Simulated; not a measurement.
**What it costs to change the join: rock-salt TiN (0 0 1) on silicon (0 0 1)**

Periodic stacks without vacuum, rock-salt TiN (0 0 1) on silicon (0 0 1); both interfaces of a cell carry the change. As cut, the substrate ends in Si and Si planes and the film in NTi and NTi planes. All cells share the in-plane lattice within 0.1 %; atoms, period and the film's lateral shift were relaxed first with the CHGNet potential, then at PBE, once from one start each, so registries can end apart. The unchanged cell is such a single relaxation too: if a lower arrangement of it exists, the changes cost more than shown. Left out: 9 cells whose period moved by more than 2.5 % (with added atoms, fell by over 1 % or rose by over 10 %) or whose in-plane lattice differs.

Plane-wave PAW runs of the program, PBE at 420 eV, without spin–orbit coupling or a Hubbard term. The stacks are run without spin polarisation. The cells are models built for this series, cut from the relaxed bulk crystals, not measured interface structures.

```json
[
 {"cell": "unchanged", "atoms gained or lost": "–", "period at the end (Å)": "29.42", "total energy (eV)": "-176710.051", "energy per atom added, swapped in or removed (eV)": "–"},
 {"cell": "2 Al added at each interface", "atoms gained or lost": "+4 Al", "period at the end (Å)": "31.06", "total energy (eV)": "-178861.773", "energy per atom added, swapped in or removed (eV)": "-0.43"},
 {"cell": "2 Al on substrate sites at each interface", "atoms gained or lost": "+4 Al, −4 Si", "period at the end (Å)": "29.54", "total energy (eV)": "-176318.085", "energy per atom added, swapped in or removed (eV)": "-0.31"},
 {"cell": "2 As added at each interface", "atoms gained or lost": "+4 As", "period at the end (Å)": "31.92", "total energy (eV)": "-196133.879", "energy per atom added, swapped in or removed (eV)": "+0.18"},
 {"cell": "2 B added at each interface", "atoms gained or lost": "+4 B", "period at the end (Å)": "30.69", "total energy (eV)": "-177333.296", "energy per atom added, swapped in or removed (eV)": "+0.10"},
 {"cell": "2 B on substrate sites at each interface", "atoms gained or lost": "+4 B, −4 Si", "period at the end (Å)": "28.76", "total energy (eV)": "-174788.598", "energy per atom added, swapped in or removed (eV)": "?"},
 {"cell": "2 C on substrate sites at each interface", "atoms gained or lost": "+4 C, −4 Si", "period at the end (Å)": "28.83", "total energy (eV)": "-175169.055", "energy per atom added, swapped in or removed (eV)": "+0.25"},
 {"cell": "2 Ga on substrate sites at each interface", "atoms gained or lost": "+4 Ga, −4 Si", "period at the end (Å)": "29.13", "total energy (eV)": "-189298.449", "energy per atom added, swapped in or removed (eV)": "+0.11"},
 {"cell": "2 H added at each interface", "atoms gained or lost": "+4 H", "period at the end (Å)": "30.70", "total energy (eV)": "-176775.079", "energy per atom added, swapped in or removed (eV)": "-0.38"},
 {"cell": "2 N added at each interface", "atoms gained or lost": "+4 N", "period at the end (Å)": "31.18", "total energy (eV)": "-178246.173", "energy per atom added, swapped in or removed (eV)": "-0.02"},
 {"cell": "2 S added at each interface", "atoms gained or lost": "+4 S", "period at the end (Å)": "31.44", "total energy (eV)": "-180322.785", "energy per atom added, swapped in or removed (eV)": "-1.13"},
 {"cell": "2 Ti added at each interface", "atoms gained or lost": "+4 Ti", "period at the end (Å)": "30.18", "total energy (eV)": "-186713.620", "energy per atom added, swapped in or removed (eV)": "-1.23"}
]
```

References, each relaxed at the same level, per atom: Al from fcc Al, -537.505 eV; As from rhombohedral As, -4856.136 eV; B from alpha boron, -155.914 eV; C from diamond, -250.808 eV; Ga from alpha gallium, -3783.021 eV; H from H2 molecule in a box, -15.872 eV; N from N2 molecule in a box, -384.013 eV; S from S8 molecule in a box, -902.050 eV; Si from silicon, -635.810 eV; Ti from hcp Ti, -2499.667 eV. Gases are single molecules in a box, without zero-point energy.

Task: Work out the missing value, for «2 B on substrate sites at each interface», and say where it stands among the rows.

Result: [-174788.598 − (-176710.051) − 4 × (-155.914) + 4 × (-635.810)] / 4 = +0.47 eV, number 11 of 11 from the lowest. A positive value means that the change costs energy against the references at 0 K, at PBE.
